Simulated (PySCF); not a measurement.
Two probes of the same atoms: core binding energy and nuclear shielding

Species: propargylamine, C3H5N.
Bonds: C1–C2 (triple), C2–C3, C3–N4. Hydrogens: H5 on C1; H6, H7 on C3; H8, H9 on N4.

Binding energies: PySCF 2.14.0, delta-SCF UKS SCAN, pcX-2 on the ionised atom, pcseg-1 elsewhere, spin-free X2C. Shieldings: GIAO PBE0/pcSseg-1, non-relativistic, same geometry.

```json
{"atom": "C1", "isotropic shielding (ppm)": "108.2"}
{"atom": "C2", "isotropic shielding (ppm)": "95.9"}
{"atom": "C3", "isotropic shielding (ppm)": "150.2"}
```

**Question.** What are the C 1s binding energies of these atoms?

**Answer.** 
```tsv
atom	environment	C 1s (eV)	isotropic shielding (ppm)
C1	terminal alkyne carbon	290.32	108.2
C2	alkyne carbon	290.70	95.9
C3	sp3 carbon bound to nitrogen	292.46	150.2
```

**Question.** Among the listed atoms, is the one with the highest binding energy also the least shielded?

**Answer.** No. The highest binding energy is at C3 (292.46 eV, shielding 150.2 ppm), the lowest shielding at C2 (95.9 ppm, 290.70 eV).

By binding energy: C1 < C2 < C3. By shielding: C2 < C1 < C3.

The unrestricted hole states depart most from a pure doublet (⟨S²⟩ = 0.75; over 0.85 named) for C 1s of C2 (0.87), which makes this value less certain. The structure is a single PBE0-D3(BJ)/def2-SVP conformer in the gas phase; no vibrational or solvent corrections.

The values belong to the conformer `[CH:1]#[C:2][CH2:3][NH2:4]`: H–N4–C3–C2 58°, H–N4–C3–C2 -58°.

Run times: of two timed runs behind this (inputs of 9 atoms), the shorter took 5 s of wall time and the longer 14 s, on one thread (processor not recorded). Among them: PBE0/pcSseg-1 NMR shielding, 5 s.
